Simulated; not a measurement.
A calculation on 1T (CdI2-type) ZrTe2 returned lattice constant a 4.009 Å, lattice parameter c 7.026 Å, formation enthalpy -1.079 eV/atom.

Task: Which level of theory produced these numbers?
(A) PBEsol
(B) PBE0
(C) LDA

Result: B, PBE0

The others give: PBEsol 3.872 Å, 6.593 Å, -0.890 eV/atom; LDA 3.841 Å, 6.494 Å, -0.899 eV/atom.

Unless a cell is named, each level is at its own relaxed cell (LDA 27.65, PBE0 32.60, PBEsol 28.53 Å³/atom).

Caveats: LDA has no dispersion term either, though it tends to give short spacings of layers, chains or molecules (LDA); the cell comes from a level without a dispersion term, which matters for the spacing of layers, chains or molecules (PBEsol, PBE0); the relaxation could not lower the start's symmetry, so the cell can be a saddle point above a distorted one (PBEsol, LDA, PBE0). The program's density-functional and Hartree–Fock values are scalar-relativistic unless marked +SOC, with PAW data made under PBE.
